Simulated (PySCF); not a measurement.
Gas-phase reaction: 3 CH3SiF3 = (CH3)3SiF + 2 SiF4

Energies from PySCF, thermal terms from the rigid-rotor harmonic-oscillator model, ideal gas at 1 bar. † marks an energy on the PBE0/def2-TZVP geometry and frequencies. MP2 and CCSD(T) freeze the core. All species are closed-shell singlets. B3LYP is the form with VWN-RPA correlation. MP2 isn't extrapolated to the basis-set limit; its ΔH°(298 K) is 48.1 kJ in def2-SVP and 43.8 kJ in def2-TZVPP. CCSD(T) isn't extrapolated to the basis-set limit. The harmonic model lacks anharmonicity and excited electronic states, which grow with temperature; levels with a mode under 35 cm⁻¹ are left out. Internal rotation in CH3SiF3, (CH3)3SiF is treated as a harmonic vibration of one conformer, which makes the entropy rough.

| level | ΔE electronic, kJ | ΔH°(298 K), kJ | ΔS°(298 K), J/K | ΔG°(1400 K), kJ |
|---|---|---|---|---|
| B3LYP/def2-TZVP† | 59 | 58 | -26 | 93 |
| CCSD(T)/def2-SVP† | 51 | 50 | -26 | 85 |
| M06-2X/def2-TZVP† | 50 | 49 | -26 | 84 |
| MP2/def2-SVP† | 49 | 48 | -26 | 84 |
| PBE/def2-TZVP† | 59 | 58 | -26 | 93 |
| r2SCAN/def2-TZVP† | 54 | 53 | -26 | 88 |
| ωB97X-V/def2-TZVP† | 56 | 55 | -26 | 90 |
ΔH° is lowest at MP2/def2-SVP† and highest at PBE/def2-TZVP†. No reference value is set beside these.
